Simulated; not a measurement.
The input, for the program:

```yaml
crystal:
  periodic: [false, false, false]
  atoms:
    - {symbol: B, position_ang: [0.000000, 0.000000, 3.633270]}
    - {symbol: Al, position_ang: [0.000000, 0.000000, -1.849114]}
    - {symbol: H, position_ang: [0.000000, 2.459186, 5.264528]}
    - {symbol: H, position_ang: [0.000000, -2.459186, 5.264528]}
basis:
  gaussian: {orbitals: def2-SVP}
magnetization: {spin_polarized: false}
hamiltonian: {xc: hf}
scf: {lower_state_search: full}
output: {forces: true, orbitals: {seedname: orbitals}}
```

```sh
$ dft run in.yaml --threads 1 --pin off --events-out ev --progress --plain --max-ram 2393MiB
```

Log:

```
408 factors; integrals over basis functions are off by at most 4.9e-4 eV
mean field evaluation 1: about -7265.0843 eV, gradient 1.6e1 eV
mean field evaluation 2: about -7265.0850 eV, gradient 1.6e1 eV
mean field evaluation 4: about -7267.5771 eV, gradient 7.3e0 eV
mean field evaluation 8: about -7268.2647 eV, gradient 3.0e-1 eV
mean field evaluation 16: about -7259.3213 eV, gradient 1.3e1 eV
mean field evaluation 32: about -7268.0978 eV, gradient 2.3e0 eV
mean field -7268.26399784 eV, -267.1037753144 hartree, gradient 1.2e-5 eV, S^2 0.000000; 0 other end points of the search recorded, 0 dependent functions left out
the calculation of the forces begins
reference -7268.26399784 eV, -267.1037753144 hartree; 10, 10 occupied and 32, 32 virtual orbitals, 408 factors
Total energy: -7268.26399784 eV, -267.1037753144 hartree
Atom 0 at     0.000000     0.000000     3.633270 Å, force    -0.000000    -0.000000     1.410432 eV/Å
Atom 1 at     0.000000     0.000000    -1.849114 Å, force    -0.000000     0.000000     0.340240 eV/Å
Atom 2 at     0.000000     2.459186     5.264528 Å, force     0.000000    -1.231373    -0.875336 eV/Å
Atom 3 at     0.000000    -2.459186     5.264528 Å, force    -0.000000     1.231373    -0.875336 eV/Å
Dipole moment:    -0.000000    -0.000000    -5.285225 e Å
```

Forces (eV/Å):
```
B    0.000  0.000  1.410
Al   0.000  0.000  0.340
H    0.000 -1.231 -0.875
H    0.000  1.231 -0.875
```

Ran on 1 thread of Intel Xeon Platinum 8375C, shared host: 0.39 s wall, 0.14 GiB peak host memory.
